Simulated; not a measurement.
C (R-3m, No. 166; start mp-569416; graphite with another stacking than the usual one, twelve layers per hexagonal cell): properties by level of theory

```
level (code)         lattice parameter a (Å)  lattice parameter c (Å)
-------------------  -----------------------  -----------------------
PBE                           2.467                      [?]
PBEsol                          [?]                   44.707
PBE-D3(BJ)                      [?]                      [?]
```

What belongs in the gaps?


- PBE, lattice parameter c (Å): 53.367
- PBEsol, lattice parameter a (Å): 2.459
- PBE-D3(BJ), lattice parameter a (Å): 2.465
- PBE-D3(BJ), lattice parameter c (Å): 41.020

Caveats: PBE without a dispersion term hardly binds graphite's layers, so its c is far too long and only rough. The relaxation could not lower the start's symmetry, so the cell can be a saddle point above a distorted one (PBE, PBEsol, PBE-D3(BJ)). The program's density-functional and Hartree–Fock values are scalar-relativistic unless marked +SOC, with PAW data made under PBE.

A start named mp-… is a Materials Project structure, which can be a computed phase never made.
